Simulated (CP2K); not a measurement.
# C3H8FN (SMILES CCNCF) at GFN1-xTB, part 2 of 2

CP2K 2026.2.

### 3 The doublet cation at the same level

File qs.inp:

```
&GLOBAL
    PROJECT_NAME qs
    RUN_TYPE ENERGY_FORCE
    PRINT_LEVEL MEDIUM
&END GLOBAL

&FORCE_EVAL
    METHOD QUICKSTEP
    &DFT
        CHARGE 1
        MULTIPLICITY 2
        UNRESTRICTED_KOHN_SHAM T
        &QS
            METHOD XTB
            EPS_DEFAULT 1.0E-10
            &XTB
                GFN_TYPE 1
                CHECK_ATOMIC_CHARGES F
            &END XTB
        &END QS
        &POISSON
            PERIODIC NONE
            POISSON_SOLVER ANALYTIC
        &END POISSON
        &SCF
            SCF_GUESS ATOMIC
            EPS_SCF 1.0E-06
            MAX_SCF 50
            &OT ON
                MINIMIZER DIIS
                PRECONDITIONER FULL_SINGLE_INVERSE
            &END OT
            &OUTER_SCF
                EPS_SCF 1.0E-06
                MAX_SCF 10
            &END OUTER_SCF
        &END SCF
        &PRINT
            &MOMENTS
                PERIODIC F
                REFERENCE COM
                MAX_MOMENT 1
            &END MOMENTS
            &MO_CUBES
                NLUMO 3
                NHOMO -1
                WRITE_CUBE F
            &END MO_CUBES
            &HIRSHFELD OFF
            &END HIRSHFELD
        &END PRINT
    &END DFT
    &SUBSYS
        &CELL
            ABC [angstrom] 11.7 11.6 12.1
            PERIODIC NONE
        &END CELL
        &COORD
            C      4.719350     6.652350     7.280200
            C      6.065950     6.892750     6.627100
            N      6.721350     5.652050     6.232000
            C      6.130150     4.907050     5.207000
            F      6.059950     5.596250     3.976900
            H      4.815650     5.964750     8.123100
            H      4.308250     7.595350     7.646400
            H      3.992650     6.235850     6.579400
            H      6.728450     7.383650     7.344200
            H      5.948150     7.579650     5.778200
            H      7.707350     5.792450     6.063400
            H      5.100250     4.646450     5.456800
            H      6.713950     4.004650     5.016300
        &END COORD
    &END SUBSYS
    &PRINT
        &FORCES ON
        &END FORCES
    &END PRINT
&END FORCE_EVAL
```

Launch:

```console
OMP_NUM_THREADS=1 cp2k.psmp -i qs.inp > qs.out 2>&1
```

Output:

```text
CP2K| version string:                                       CP2K version 2026.2
 CP2K| Input file name                                                    qs.inp

 GLOBAL| Basis set file name                                           BASIS_SET
 GLOBAL| Potential file name                                           POTENTIAL
 GLOBAL| Coordinate file name                                      __STD_INPUT__
 GLOBAL| Method name                                                        CP2K
 GLOBAL| Project name                                                         qs
 GLOBAL| Run type                                                   ENERGY_FORCE
 GLOBAL| FFT library                                                       FFTW3
 GLOBAL| Diagonalization library                                       ScaLAPACK
 GLOBAL| Global print level                                               MEDIUM
 GLOBAL| Total number of message passing processes                             1
 GLOBAL| Number of threads for this process                                    1
 GLOBAL| CPU model name                                                  UNKNOWN

 CELL| Volume [angstrom^3]:                                          1642.212000
 CELL| Vector a [angstrom]:      11.700     0.000     0.000   |a| =    11.700000
 CELL| Vector b [angstrom]:       0.000    11.600     0.000   |b| =    11.600000
 CELL| Vector c [angstrom]:       0.000     0.000    12.100   |c| =    12.100000
 CELL| Angle (b,c), alpha [degree]:                                    90.000000
 CELL| Angle (a,c), beta  [degree]:                                    90.000000
 CELL| Angle (a,b), gamma [degree]:                                    90.000000
 CELL| Numerically orthorhombic:                                             YES
 CELL| Periodicity                                                          NONE

 GENERATE|  Preliminary Number of Bonds generated:                             0
 GENERATE|  Achieved consistency in connectivity generation.

 xTB| Parameter file                                             xTB1_parameters
 xTB| Basis expansion STO-NG                                                   6
 xTB| Basis expansion STO-NG for Hydrogen                                      4
 xTB| Repulsive pair potential accuracy                               0.1000E-09
 xTB| Repulsive enhancement factor                                      0.000000
 xTB| Halogen interaction potential                                            T
 xTB| Halogen interaction potential cutoff radius                         20.000
 xTB| Nonbonded interactions                                                   F
 xTB| vdW potential type:                                              DFTD3(BJ)
 xTB| D3 Dispersion: Parameter                                         dftd3.dat
 xTB| Huckel constants ks kp kd                        1.850     2.250     2.000
 xTB| Huckel constants ksp k2sh                                  2.080     2.850
 xTB| Mataga-Nishimoto exponent                                            2.000
 xTB| Repulsion potential exponent                                         1.500
 xTB| Coordination number scaling kcn(s) kcn(p) kc     0.006    -0.003    -0.005
 xTB| Electronegativity scaling                                           -0.007
 xTB| Halogen potential scaling kxr kx2                          1.300     0.440
 xTB| SCC mixer:                                                       AUTO
 xTB| tblite accuracy:                                                 1.000E+00
 xTB| tblite SCC mixer damping:                                            0.400
 xTB| tblite SCC mixer iterations:                                           250
 xTB| tblite SCC mixer memory:                                               250
 xTB| tblite SCC mixer solver:                                         GVD
 xTB| tblite SCC mixer omega0:                                         1.000E-02
 xTB| tblite SCC mixer min weight:                                     1.000E+00
 xTB| tblite SCC mixer max weight:                                     1.000E+05
 xTB| tblite SCC mixer weight factor:                                  1.000E-02

 vdW POTENTIAL|                                                   Pair Potential
 vdW POTENTIAL|          DFT-D3 (Version 3.1)
 vdW POTENTIAL|          Potential Form: S. Grimme et al, JCP 132: 154104 (2010)
 vdW POTENTIAL|          BJ Damping: S. Grimme et al, JCC 32: 1456 (2011)
 vdW POTENTIAL|          Cutoff Radius [Bohr]:                             15.00
 vdW POTENTIAL|          s6 Scaling Factor:                               1.0000
 vdW POTENTIAL|          a1 Damping Factor:                               0.6300
 vdW POTENTIAL|          s8 Scaling Factor:                               2.4000
 vdW POTENTIAL|          a2 Damping Factor:                               5.0000
 vdW POTENTIAL|          Cutoff for CN calculation:                   0.1000E-05

 ATOMIC KIND INFORMATION

  1. Atomic kind: C                                     Number of atoms:       3

     Orbital Basis Set                                             Carbon_STO-6G

       Number of orbital shell sets:                                           2
       Number of orbital shells:                                               2
       Number of primitive Cartesian functions:                               12
       Number of Cartesian basis functions:                                    4
       Number of spherical basis functions:                                    4
       Norm type:                                                              2

[... 131 lines left out ...]
                                         H + eS - 2*(Sc)(c^T*H*c+const)(Sc)^T
  Precond_solver : DEFAULT
  stepsize       :    0.08000000                  energy_gap     :    0.08000000
  eps_taylor     :   0.10000E-15                  max_taylor     :             4
  ----------------------------------- OT ---------------------------------------

  Step     Update method      Time    Convergence         Total energy    Change
  ------------------------------------------------------------------------------
     1 OT DIIS     0.80E-01    0.0     0.03396709       -18.3517499788 -1.84E+01
     2 OT DIIS     0.80E-01    0.0     0.01508053       -18.4251392194 -7.34E-02
     3 OT DIIS     0.80E-01    0.0     0.00357999       -18.4443987938 -1.93E-02
[... 19 lines of this table left out ...]
    23 OT DIIS     0.80E-01    0.0     0.00000091       -18.4463344588 -6.39E-10

  *** SCF run converged in    23 steps ***

  Core Hamiltonian energy:                                    -18.75932996803309
  Repulsive potential energy:                                   0.17566769830752
  Electronic energy:                                            0.14069179551523
  DFTB3 3rd order energy:                                       0.00034966901502
  Dispersion energy:                                           -0.00371365356726
  Correction for halogen bonding:                               0.00000000000000

  Total energy:                                               -18.44633445876257

  outer SCF iter =    1 RMS gradient =   0.91E-06 energy =        -18.4463344588
  outer SCF loop converged in   1 iterations or   23 steps

 MULLIKEN POPULATION ANALYSIS

 # Atom  Element  Kind  Atomic population (alpha,beta)   Net charge  Spin moment
      1   C          1           2.076070     2.004446    -0.080516     0.071624
      2   C          1           2.005318     1.893530     0.101152     0.111788
      4   C          1           1.855179     1.844745     0.300076     0.010434
[... 9 lines of this table left out ...]
     13   H          4           0.448639     0.446861     0.104500     0.001778
 # Total charge and spin        16.000000    15.000000     1.000000

 TB_DIPOLE| Dipole type                                             non-periodic
 TB_DIPOLE| Ref. Point [Bohr]      11.22830423      11.19371816      10.90298930
 TB_DIPOLE| Moment [a.u.]           0.32114074       0.25940562       1.48827657
 TB_DIPOLE| Moment [Debye]          0.81625827       0.65934326       3.78282135
 TB_DIPOLE| Derivative [a.u.]       0.00000000       0.00000000       0.00000000

 -------------------------------------------------------------------------------
 ----                             MULTIGRID INFO                            ----
 -------------------------------------------------------------------------------
 total grid count     :          2756              cutoff [a.u.]            1.00

 PW_GRID| Information for grid number                                          2
 PW_GRID| Cutoff [a.u.]                                                      1.0
 PW_GRID| spherical cutoff:                                                   NO
 PW_GRID|   Bounds   1             -4       4                Points:           9
 PW_GRID|   Bounds   2             -4       4                Points:           9
 PW_GRID|   Bounds   3             -6       5                Points:          12
 PW_GRID| Volume element (a.u.^3)   11.40         Volume (a.u.^3)     11082.1960
 PW_GRID| Grid span                                                    FULLSPACE

 POISSON| Solver                                                        ANALYTIC
 POISSON| Periodicity                                                       NONE

  Eigenvalues of the occupied subspace spin            1
 ---------------------------------------------
      -1.05165057     -1.04537020     -0.89972917     -0.87979059
      -0.83927129     -0.83230344     -0.81532905     -0.79757648
      -0.77958698     -0.77067827     -0.73930834     -0.72385539
      -0.71793283     -0.70568776     -0.69802412     -0.68525066
 Fermi Energy [eV] :  -18.646619

  Eigenvalues of the occupied subspace spin            2
 ---------------------------------------------
      -1.05165057     -1.04537020     -0.89972917     -0.87979059
      -0.83927129     -0.83230344     -0.81532905     -0.79757648
      -0.77958698     -0.77067827     -0.73930834     -0.72385539
      -0.71793283     -0.70568776     -0.69802412
 Fermi Energy [eV] :  -18.994202

 ENERGY| Total FORCE_EVAL ( QS ) energy [hartree]            -18.446334459269668

 FORCES| Atomic forces [hartree/bohr]
 FORCES|   Atom     x               y               z               |f|
 FORCES|      1 -1.27624867E-02  6.06737302E-03 -7.21048635E-03   1.58645894E-02
 FORCES|      2  1.06391218E-02 -2.73130710E-02  2.59908910E-02   3.91755176E-02
 FORCES|      3 -6.70336543E-03  5.48854681E-02 -1.93499494E-02   5.85813132E-02
[... 10 lines of this table left out ...]
 FORCES| Sum    -1.28369537E-16  4.46691295E-17 -2.17057275E-16
 FORCES| Total atomic force                                       2.56101405E-16

 MEMORY| Estimated peak process memory [MiB]                                 156

 -------------------------------------------------------------------------------
 ----                             MULTIGRID INFO                            ----
 -------------------------------------------------------------------------------
 total grid count     :         14637              cutoff [a.u.]            1.00

 -------------------------------------------------------------------------------
 -                                                                             -
 -                                T I M I N G                                  -
 -                                                                             -
 -------------------------------------------------------------------------------
 SUBROUTINE                       CALLS  ASD         SELF TIME        TOTAL TIME
                                MAXIMUM       AVERAGE  MAXIMUM  AVERAGE  MAXIMUM
 CP2K                                 1  1.0    0.005    0.005    0.483    0.483
 qs_forces                            1  2.0    0.000    0.000    0.401    0.401
 qs_energies                          1  3.0    0.000    0.000    0.398    0.398
 scf_env_do_scf                       1  4.0    0.000    0.000    0.381    0.381
 scf_env_do_scf_inner_loop           23  5.0    0.001    0.001    0.359    0.359
 qs_scf_new_mos                      23  6.0    0.000    0.000    0.333    0.333
 qs_scf_loop_do_ot                   23  7.0    0.000    0.000    0.332    0.332
 ot_scf_mini                         23  8.0    0.000    0.000    0.316    0.316
 dbcsr_multiply_generic            1033 11.1    0.018    0.018    0.300    0.300
 ot_mini                             23  9.0    0.000    0.000    0.209    0.209
 qs_ot_get_derivative                46 10.0    0.000    0.000    0.174    0.174
 qs_ot_get_derivative_diag           42 11.0    0.001    0.001    0.123    0.123
 make_m2s                          2066 12.1    0.008    0.008    0.122    0.122
 multiply_cannon                   1033 12.1    0.053    0.053    0.090    0.090
 qs_init_subsys                       1  2.0    0.002    0.002    0.076    0.076
 -------------------------------------------------------------------------------

 -------------------------------------------------------------------------------
```

Wall time 0.73 s (1 thread of Arm Neoverse V1, shared host).

### 4 What came out

What follows sums up all 2 parts.

At GFN1-xTB:

| quantity | value |
| --- | --- |
| singlet C3H8FN: total energy | -19.00070 Eh |
| singlet C3H8FN: dipole moment (from atomic charges alone) | 1.83 D |
| singlet C3H8FN: HOMO energy | -11.30 eV |
| singlet C3H8FN: LUMO energy | -3.75 eV |
| singlet C3H8FN: HOMO–LUMO gap | 7.54 eV |
| singlet C3H8FN: dispersion energy | -9.75 kJ/mol |
| singlet C3H8FN: largest force on an atom | 0.615 eV/Å |
| doublet cation: total energy | -18.44633 Eh |
| doublet cation: HOMO energy (highest over α and β) | -18.65 eV |
| doublet cation: dispersion energy | -9.75 kJ/mol |
| doublet cation: largest force on an atom | 3.012 eV/Å |
| vertical ionisation energy (to the doublet cation) | 15.085 eV |

The vertical ionisation energy comes to 15.08 eV (1455 kJ/mol). The largest force (singlet C3H8FN) is 0.61 eV/Å: the shape isn't a stationary point for this species at this level. xTB total energies overstate such differences by several eV unless an empirical shift is taken off; none is applied here. The dipole (singlet C3H8FN) comes from point charges on the atoms alone, without atomic dipoles, so it is partial.
